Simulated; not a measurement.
in.yaml

```yaml
crystal:
  periodic: [false, false, false]
  atoms:
    - {symbol: B, position_ang: [0.000000, 0.000000, 0.946584]}
    - {symbol: B, position_ang: [0.000000, 0.000000, -3.071416]}
    - {symbol: H, position_ang: [0.000000, 0.000000, 2.124831]}
basis:
  gaussian: {orbitals: def2-mTZVP}
magnetization: {spin_polarized: false, initial_magnetization: 3}
hamiltonian: {xc: pbe}
correlation: {active_space: {window: {electrons: 5, orbitals: 5}}}
scf: {lower_state_search: off}
```

```sh
$ dft run in.yaml --threads 1 --pin off --events-out ev --progress --plain --max-ram 2393MiB
```

**Question.** How does this run end?

**Answer.** Refused. The input was made wrong on purpose (active space on a functional), so the run isn't a sound calculation of what was asked.
```
Error: invalid value for `correlation.active_space`: it starts from restricted Hartree–Fock orbitals; set hamiltonian.xc: hf without magnetization.spin_polarized
```

Run time: the calculation behind this (3 atoms in its input) lasted 0.03 s of wall time on one thread of Arm Neoverse V1. The host was shared with other jobs. The program was a development build.
